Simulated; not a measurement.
Cost against result

The pair of OH⁻ (SMILES [OH-], atoms 1–2) and C2H3N (SMILES CC#N, atoms 3–8), both closed shells, in one local arrangement (a lower one may exist), relaxed at PBE0-D4/def2-TZVPD:

```
8
angstrom
O -0.1512 -0.0481 -1.5327
H 0.3550 0.5179 -2.1286
C -0.3256 -0.3939 0.8111
C 0.4048 0.4341 -0.2341
N 1.2532 1.3034 -0.1320
H -0.1507 -1.4668 0.6622
H 0.0249 -0.1059 1.8021
H -1.4106 -0.2408 0.7518
```

Interaction energies are counterpoise-corrected; the time is that of the whole pair.

Computed with an electronic-structure code (basis: as named in each row); correlated methods freeze the cores. B3LYP uses VWN-RPA correlation. Extrapolation: Hartree–Fock as exp(−7.88 √X), correlation as X^−2.97.

Times are rough, for one single point on 4 threads of a shared host (Arm Neoverse V1).

The estimate by CCSD(T) at an estimated basis limit (MP2 extrapolated from triple and quadruple zeta, plus CCSD(T) − MP2 in triple zeta) is -36.05 kcal/mol.

```
   method        basis  time (s)  interaction energy (kcal/mol)  method less estimate
       HF       STO-3G   under 1                         -53.79                -17.73
   PBE-D4       STO-3G   under 1                         -58.04                -21.98
    SPW92     def2-SVP   under 1                         -63.87                -27.81
 B3LYP-D4        6-31G   under 1                         -42.23                 -6.17
   PBE-D4     def2-SVP   under 1                         -50.33                -14.27
  PBE0-D4     def2-SVP   under 1                         -54.86                -18.81
  CCSD(T)     def2-SVP         1                         -31.98                  4.07
   PBE-D4  def2-TZVPPD         1                         -40.86                 -4.81
revPBE-D4  def2-TZVPPD         1                         -38.85                 -2.79
  BLYP-D4  def2-TZVPPD         2                         -34.12                  1.94
  PBE0-D4  def2-TZVPPD         2                         -46.03                 -9.97
  wB97M-V     def2-SVP         2                         -49.48                -13.43
 B3LYP-D4  def2-TZVPPD         2                         -39.47                 -3.41
 HSE06-D4  def2-TZVPPD         2                         -46.09                -10.03
r2SCAN-D4  def2-TZVPPD         3                         -43.92                 -7.86
   B2PLYP  def2-TZVPPD         4                         -33.43                  2.63
  wB97X-V  def2-TZVPPD         5                         -42.39                 -6.33
   B97M-V  def2-TZVPPD         6                         -42.44                 -6.39
  wB97M-V  def2-TZVPPD         6                         -41.08                 -5.02
      MP2  def2-QZVPPD        14                         -31.73                  4.33
  CCSD(T)  def2-TZVPPD        64                         -31.64                  4.42
```

No T1 diagnostic of these runs exceeds 0.026. The restricted Hartree–Fock reference is unstable towards an unrestricted one at one or more of these structures.
